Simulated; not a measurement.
`CCC(C)Cl` and `CC(Cl)CCCl` differ in one atom or group.

PBE0-D4/def2-TZVP geometries, multiplicity 1. Each molecule was computed in one conformer, which needn't be the lowest.

```csv
property,`CCC(C)Cl`
size of the dipole moment (ωB97M-V/def2-TZVPP) / D,2.08
zero-point energy (PBE0-D4/def2-TZVP) / kJ/mol,323.6
size of the dipole moment (PBE/def2-TZVPP) / D,2.02
HOMO–LUMO gap (B3LYP/def2-TZVPP) / eV,8.66
LUMO energy (ωB97M-V/def2-TZVPP) / eV,2.60
HOMO energy (B3LYP/def2-TZVPP) / eV,-7.97
```

(1) What does the change do to each property? (Estimate.)

Results:

(1) Computed: 
```json
{"property": "size of the dipole moment (ωB97M-V/def2-TZVPP) / D", "`CC(Cl)CCCl`": "2.28", "shift": "0.20"}
{"property": "zero-point energy (PBE0-D4/def2-TZVP) / kJ/mol", "`CC(Cl)CCCl`": "301.7", "shift": "-21.9"}
{"property": "size of the dipole moment (PBE/def2-TZVPP) / D", "`CC(Cl)CCCl`": "2.23", "shift": "0.21"}
{"property": "HOMO–LUMO gap (B3LYP/def2-TZVPP) / eV", "`CC(Cl)CCCl`": "8.33", "shift": "-0.33"}
{"property": "LUMO energy (ωB97M-V/def2-TZVPP) / eV", "`CC(Cl)CCCl`": "2.32", "shift": "-0.28"}
{"property": "HOMO energy (B3LYP/def2-TZVPP) / eV", "`CC(Cl)CCCl`": "-8.01", "shift": "-0.04"}
```

With PBE0 the HOMO falls by 0.05 eV and the LUMO falls by 0.37 eV, so the gap narrows by about 0.32 eV. PBE moves the HOMO by -0.04 eV and ωB97M-V by -0.01 eV. Dipoles are sizes alone; their direction can turn.

B3LYP here is the variant with VWN-RPA as its local correlation; programs differ in this.

Positive LUMOs are unbound, so they and the gaps depend on the basis.

Wall times of runs on species here (14 atoms): PBE0-D4/def2-TZVPP single point (2 runs), 3.1 to 4.3 s each on 2 to 4 threads, plus one NVIDIA H100 GPU for one of the runs; PBE0-D4/def2-TZVP vibrational analysis (2 runs), 1.8 to 3.1 min each on 2 to 4 threads, plus one NVIDIA H100 GPU for one of the runs. They ran on AMD EPYC 7R13 or Arm Neoverse V2. The hosts and some GPUs were shared with other jobs. The program was a development build.
